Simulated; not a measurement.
Input file for the program: R-revPBE/def2-TZVPPD on C2H6 (SMILES CC). Files ending in .json are basis or fitting sets from the Basis Set Exchange.

Input:
```yaml
crystal:
  periodic: [false, false, false]
  atoms:
    - {symbol: C, position_ang: [-0.53414672, 0.50470735, 0.23525862]}
    - {symbol: C, position_ang: [0.64776905, -0.40014254, -0.09892718]}
    - {symbol: H, position_ang: [-1.27095892, 0.50868097, -0.57027818]}
    - {symbol: H, position_ang: [-0.21467143, 1.53766803, 0.38995405]}
    - {symbol: H, position_ang: [-1.03851712, 0.17205003, 1.14417659]}
    - {symbol: H, position_ang: [0.32165146, -1.42784252, -0.26844102]}
    - {symbol: H, position_ang: [1.37466540, -0.42503426, 0.71506768]}
    - {symbol: H, position_ang: [1.16545239, -0.06344294, -0.99935610]}
basis:
  gaussian:
    orbitals: def2-TZVPPD.json
hamiltonian:
  xc: {name: revPBE}
scf: {lower_state_search: off}
```

The log:

```
WARN dft: RAYON_NUM_THREADS=1 ignored (pool sized by the plan → 1); use --threads N
Functional definition: revPBE
these checks for a lower state are left out or cut short: stability, starts, cluster_reference, orbital_swaps, neighbouring_geometries, increment
integrals: 0.04 GiB planned
702 factors; their error is unknown
mean field: 0.56 GiB planned
mean field evaluation 1: about -2161.9525 eV, gradient 6.6e1 eV
mean field evaluation 2: about -2143.4242 eV, gradient 1.0e2 eV
mean field evaluation 4: about -2172.3391 eV, gradient 2.0e0 eV
mean field evaluation 8: about -2172.3441 eV, gradient 1.5e-2 eV
mean field evaluation 16: about -2172.3122 eV, gradient 1.2e-2 eV
mean field -2172.31215324 eV, -79.8309991854 hartree, gradient 3.7e-6 eV, S^2 0.000000; 0 other end points of the search recorded, 0 dependent functions left out
reference -2172.31220277 eV, -79.8310010056 hartree; 9, 9 occupied and 167, 167 virtual orbitals, 702 factors
Total energy: -2172.31220277 eV, -79.8310010056 hartree
Checks for a lower state left out: stability, starts, cluster_reference, orbital_swaps, neighbouring_geometries, increment
```

Self-consistency was reached.

Cost: about 1.9 core-seconds (a rough figure).
